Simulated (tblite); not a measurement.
# C4H10S: the cost of one run

Computed with tblite 0.8.0 and PySCF 2.14.0; each step states its level. No surroundings beyond the atoms listed, unless a continuum is named. Atoms count from 0, parts from 1.

## 1. Starting point

15 atoms, charge 0, multiplicity 1; geometry: rigid parts in contact. Parts: 1 = atoms 0–5, `CS`, charge 0; 2 = atoms 6–14, `C1CC1`, charge 0.

## 2. Search for minima with GFN2-xTB

What the job is given:

```
{"job": {"kind": "dock", "xc": "GFN2-xTB", "basis": "xTB"}, "charge": 0, "multiplicity": 1, "parts": [{"atoms": "0-5", "charge": 0, "multiplicity": 1}, {"atoms": "6-14", "charge": 0, "multiplicity": 1}]}
C     -0.503272     0.018892     0.034042
S      1.187639    -0.242084     0.659353
H     -0.709993    -0.684196    -0.766733
H     -0.612478     1.042684    -0.309673
H     -1.169912    -0.164177     0.870230
H      1.808016     0.028881    -0.487218
C     -2.647502    -1.127909     2.391205
C     -3.264042    -0.847219     3.725454
C     -2.911391     0.283894     2.811153
H     -1.624452    -1.470391     2.361785
H     -3.268509    -1.557598     1.620114
H     -2.662546    -0.997740     4.608889
H     -4.307308    -1.084453     3.867980
H     -2.069039     0.907112     3.069800
H     -3.713359     0.820683     2.327762
```

Method: GFN2-xTB search for minima from random contacts, gas phase.

Started as:

```console
$ OMP_NUM_THREADS=1 python cluster_run.py task.json out
```

The driver reads the jobs from task.json and runs them one after another.

Q: Estimate the wall time of this first job on 1 thread of Arm Neoverse N1, shared host.

About 1.7 s.
